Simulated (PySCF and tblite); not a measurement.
Results of a calculation; reference values are marked as such.
System: C4H7NO, numbered as in [CH2:1]=[CH:2][C:3](=[O:4])[NH:5][CH3:6].

Motion: rotation about the C2–C3 bond (torsion C1–C2–C3–O4 from 0° to 146°, rising). GFN2-xTB gives an electronic barrier of 2.9 kcal/mol and a reaction energy of 0.9 kcal/mol.

Problem. What does PBE0/pcSseg-1 + D3(BJ) give on GFN2-xTB geometries?

Solution. A barrier of 5.2 kcal/mol, 2.4 above the tight-binding barrier (from unrounded values), a reaction energy of 2.0 kcal/mol and, with GFN2-xTB thermal terms, ΔG‡(298 K) = 5.3 kcal/mol and k = 1.5×10⁹ s⁻¹ (2 equivalent paths).

Programs: tblite and PySCF.

The calculation behind this (13 atoms in its input) took 28 s of wall time on one thread of AMD EPYC 9R45, with a peak memory of 0.67 GiB. The host was shared, so the time is rough.
